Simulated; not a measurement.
The input, for the program:

```yaml
crystal:
  periodic: [false, false, false]
  atoms:
    - {symbol: Ti, position_ang: [0.000000, 0.000000, 0.000000]}
    - {symbol: H, position_ang: [0.000000, 0.000000, 1.694400]}
basis:
  gaussian: {orbitals: def2-TZVPP}
total_charge: 1
magnetization: {spin_polarized: false, initial_magnetization: 4}
correlation: {method: fci, electrons: outside_noble_gas}
```

```sh
$ dft run in.yaml --threads 1 --pin off --events-out ev --progress --plain --max-ram 2393MiB
```

Q: Roughly how long does this take on 1 thread of Arm Neoverse N1, shared host, and how much host memory?

A: 1.8 min wall and 0.47 GiB.

```
948 factors; integrals over basis functions are off by at most 2.1e-7 eV
mean field evaluation 1: about -23090.8355 eV, gradient 2.8e1 eV
mean field evaluation 2: about -23090.8395 eV, gradient 2.7e1 eV
mean field evaluation 4: about -23092.5994 eV, gradient 4.2e0 eV
mean field evaluation 8: about -23092.7116 eV, gradient 5.5e-1 eV
mean field evaluation 16: about -23092.7318 eV, gradient 2.6e-6 eV
mean field evaluation 32: about -23090.8355 eV, gradient 2.8e1 eV
mean field evaluation 64: about -23092.8654 eV, gradient 2.8e-1 eV
mean field evaluation 96: about -23085.6046 eV, gradient 2.6e1 eV
mean field evaluation 128: about -23092.9144 eV, gradient 5.7e-4 eV
mean field evaluation 160: about -23093.1191 eV, gradient 2.0e-6 eV
mean field evaluation 192: about -23092.8672 eV, gradient 7.1e-1 eV
mean field evaluation 224: about -23092.3017 eV, gradient 6.1e-1 eV
mean field evaluation 256: about -23092.7132 eV, gradient 7.0e0 eV
mean field evaluation 288: about -23088.2585 eV, gradient 1.3e1 eV
mean field evaluation 320: about -23093.0504 eV, gradient 2.2e0 eV
mean field evaluation 352: about -23092.9144 eV, gradient 5.2e-3 eV
mean field evaluation 384: about -23092.2782 eV, gradient 1.7e-6 eV
mean field -23093.11911007 eV, -848.6564742167 hartree, gradient 2.5e-6 eV, S^2 6.000000; 26 other end points of the search recorded, 0 dependent functions left out
mean field evaluation 416: about -23093.0582 eV, gradient 4.5e-1 eV
mean field evaluation 448: about -23092.9798 eV, gradient 5.6e-1 eV
mean field evaluation 480: about -23092.9273 eV, gradient 1.3e0 eV
mean field evaluation 512: about -23093.0941 eV, gradient 1.8e0 eV
mean field evaluation 544: about -23093.1882 eV, gradient 2.9e0 eV
mean field evaluation 576: about -23092.8336 eV, gradient 2.4e-1 eV
mean field evaluation 608: about -23093.0008 eV, gradient 1.7e0 eV
determinant -23093.11911007 eV, -848.6564742167 hartree, with singles and doubles -23094.00261762 eV, -848.6889425203 hartree
determinant -23092.91444683 eV, -848.6489529815 hartree, with singles and doubles -23093.82056098 eV, -848.6822520621 hartree
determinant -23092.73176182 eV, -848.6422394310 hartree, with singles and doubles -23093.65392971 eV, -848.6761284760 hartree
determinant -23092.27819266 eV, -848.6255710720 hartree, with singles and doubles -23093.32253342 eV, -848.6639498871 hartree
determinant -23091.77584437 eV, -848.6071101128 hartree, with singles and doubles -23092.23323386 eV, -848.6239188664 hartree
determinant -23093.11911007 eV, -848.6564742167 hartree, with singles and doubles -23094.02506543 eV, -848.6897674620 hartree
determinant -23092.91444683 eV, -848.6489529815 hartree, with singles and doubles -23093.84811430 eV, -848.6832646280 hartree
determinant -23092.73176182 eV, -848.6422394310 hartree, with singles and doubles -23093.75424069 eV, -848.6798148366 hartree
9 core orbitals not correlated: weight in the atoms' cores, before any rotation towards them, 0.999 or more for the frozen orbitals, at most 0.000 for the correlated occupied ones
reference -23093.11911007 eV, -848.6564742167 hartree; 4, 0 occupied and 65, 69 virtual orbitals, 948 factors
state -23094.04320504 eV, -848.6904340807 hartree
Total energy: -23094.04320504 eV, -848.6904340807 hartree
```
